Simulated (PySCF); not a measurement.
**1,2,3-pentatriene (SMILES C=C=C=CC)**

Geometry:
```json
{"atom": "C1", "x (Å)": "2.867", "y (Å)": "0.104", "z (Å)": "0.016"}
{"atom": "C2", "x (Å)": "1.565", "y (Å)": "0.260", "z (Å)": "-0.016"}
{"atom": "C3", "x (Å)": "0.310", "y (Å)": "0.408", "z (Å)": "-0.048"}
{"atom": "C4", "x (Å)": "-0.994", "y (Å)": "0.559", "z (Å)": "-0.080"}
{"atom": "C5", "x (Å)": "-1.982", "y (Å)": "-0.555", "z (Å)": "0.007"}
{"atom": "H6", "x (Å)": "3.538", "y (Å)": "0.954", "z (Å)": "-0.051"}
{"atom": "H7", "x (Å)": "3.314", "y (Å)": "-0.879", "z (Å)": "0.112"}
{"atom": "H8", "x (Å)": "-1.392", "y (Å)": "1.568", "z (Å)": "-0.178"}
{"atom": "H9", "x (Å)": "-1.486", "y (Å)": "-1.520", "z (Å)": "0.103"}
{"atom": "H10", "x (Å)": "-2.646", "y (Å)": "-0.414", "z (Å)": "0.865"}
{"atom": "H11", "x (Å)": "-2.618", "y (Å)": "-0.575", "z (Å)": "-0.884"}
```

Method used: quadratic response CAM-B3LYP/def2-TZVPD first hyperpolarisability, Taylor convention, gas phase (PySCF). Geometry: PBE0-D3(BJ)/def2-TZVP.

Q: What is the first hyperpolarisability, and how does it disperse?

A: In au, Taylor convention; the vector part is βᵢ = ⅓ Σⱼ (βᵢⱼⱼ + βⱼᵢⱼ + βⱼⱼᵢ); β∥ is 3/5 of the vector part along the dipole, the dipole points from − to +:
```
                   process  λ (nm)  β vector norm     β∥  β HRS  depolarisation ratio
           static β(0;0,0)       ∞          154.2   91.5   60.7                  6.06
second harmonic β(−2ω;ω,ω)    1907          168.4   99.9   66.3                  6.00
         Pockels β(−ω;ω,0)    1907          158.7   94.1      –                     –
second harmonic β(−2ω;ω,ω)    1064          208.4  123.4   82.2                  5.85
         Pockels β(−ω;ω,0)    1064          169.5  100.5      –                     –
```

Q: Which lowest excitations, dipole and polarisabilities go with it?

A: S1 4.19 eV (f = 0.000); S2 5.33 eV (f = 0.545); S3 5.61 eV (f = 0.000); dipole 0.77 D; isotropic α 74.5 au static, 74.9 au at 1907 nm, 75.9 au at 1064 nm, 76.3 au at 953.5 nm, 80.8 au at 532 nm.

The PySCF run behind this (11 atoms in its input) took 26 s on one thread of Intel Xeon Platinum 8488C, with a peak memory of 0.83 GiB. The host was shared with other jobs.
